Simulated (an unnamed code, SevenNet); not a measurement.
## 1T (CdI2-type) HfTe2: equilibrium volume per atom by level of theory

No measured value is used here.

```tsv
level (code)	value (Å³/atom)
SevenNet-l3i5	32.05
LDA (unnamed code)	(withheld)
PBE (unnamed code)	(withheld)
PBEsol (unnamed code)	28.75
PBEsol+SOC (unnamed code)	28.68
revPBE (unnamed code)	46.39
PBE-D3(BJ) (unnamed code)	28.71
PBE-D4 (unnamed code)	29.19
rVV10 (unnamed code)	(withheld)
```

What belongs in the gaps?


- LDA (unnamed code), value (Å³/atom): 27.65
- PBE (unnamed code), value (Å³/atom): 32.95
- rVV10 (unnamed code), value (Å³/atom): 31.38

Density-functional levels without +SOC have no spin–orbit coupling. SevenNet-l3i5, LDA, PBE, PBEsol, PBEsol+SOC, revPBE, PBE-D3(BJ), PBE-D4, rVV10: the relaxation could not lower the start's symmetry, so the cell can be a saddle point above a distorted one. LDA: LDA has no dispersion term either, though it tends to give short spacings of layers, chains or molecules. PBE, PBEsol, PBEsol+SOC, revPBE: the cell comes from a level without a dispersion term, which matters for the spacing of layers, chains or molecules. revPBE: the layers are hardly bound, so the energy is very flat along their spacing and the fitted volume is only rough. The unnamed code's density-functional and Hartree–Fock values are scalar-relativistic unless marked +SOC, with PAW data made under PBE.

Machine-learned potentials (SevenNet-l3i5) are trained on DFT data: a solid inside that data is no test of them.
